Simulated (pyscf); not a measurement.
HO–Sn(OH)(OH)–OH + hydrogen fluoride (HF) → water (H₂O) + HO–Sn(OH)(OH)–F (four-centre exchange; singlet surface; O–Sn, F–H broken, H–O, F–Sn formed). PySCF, gas phase, ωB97X-D3(BJ)/def2-SVP geometries. Energies in kJ/mol from the separated reactants.

```json
[
 {"level": "ωB97X-D3(BJ)/def2-TZVP", "barrier": "[?]", "reaction energy": "[?]"},
 {"level": "r²SCAN/def2-TZVP", "barrier": "[?]", "reaction energy": "-31.3"},
 {"level": "PBE0-D3(BJ)/def2-TZVP", "barrier": "-31.6", "reaction energy": "-27.5"},
 {"level": "M06-2X/def2-TZVP", "barrier": "-33.2", "reaction energy": "-25.6"},
 {"level": "ωB97M-D3(BJ)/def2-TZVP", "barrier": "-25.7", "reaction energy": "-29.5"},
 {"level": "HF/def2-TZVP", "barrier": "25.7", "reaction energy": "-33.4"}
]
```

Fill in the missing entries.


- ωB97X-D3(BJ)/def2-TZVP, barrier: -28.2
- ωB97X-D3(BJ)/def2-TZVP, reaction energy: -27.7
- r²SCAN/def2-TZVP, barrier: -43.3

On the reactant side the descent ends in a bound adduct, 47.8 kJ/mol under the separated species and 19.6 kJ/mol under the saddle at ωB97X-D3(BJ)/def2-TZVP. On the product side the descent ends in an adduct with a O–Sn contact, 69.9 kJ/mol under the separated species and 69.4 kJ/mol under the saddle at ωB97X-D3(BJ)/def2-TZVP. At ωB97X-D3(BJ), r²SCAN, PBE0-D3(BJ), M06-2X, ωB97M-D3(BJ) the saddle lies under the separated reactants, which points to a path from their complex (located at ωB97X-D3(BJ) alone). At ωB97X-D3(BJ), r²SCAN, PBE0-D3(BJ), M06-2X the saddle lies under the separated products, which points to a path from their complex (located at ωB97X-D3(BJ) alone). What is counted as broken (O–Sn) persists as a longer contact in the product adduct; parting that adduct is a step of its own. This is the saddle that the search found; another between the same sides may lie lower. Elements past Kr carry the def2 core potentials, without spin-orbit coupling.
